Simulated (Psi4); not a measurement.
CH$_{4}$, charge -1, doublet, at the geometry of the source list (a state made from the parent by changing its charge; the spin is typed, not shown lowest) (a gas-phase anion, which may not be bound at this level).

Input for Psi4:
```
memory 2 GB

molecule {
-1 2
C    -0.00000000   -0.00000000    0.00000000
H    -0.70640000   -0.28200000   -0.76870000
H     0.11510000    1.07520000    0.00700000
H    -0.36470000   -0.32970000    0.96310000
H     0.95600000   -0.46350000   -0.20140000
}

set {
  basis 6-31g*
  reference uks
}

energy('svwn')
print_variables()
```

Problem. What does this run give for the <S^2>, number of basis functions, nuclear repulsion energy, total energy?

Solution. 
```
Property                         Value
-------------------------  -----------
<S^2>                            0.750
number of basis functions           23
nuclear repulsion energy    13.5427 Eh
total energy               -40.1033 Eh
```

A gas-phase anion may not be bound at this level; its values then depend on the basis.

These values belong to the state on which the SCF converged, which isn't shown to be the lowest.
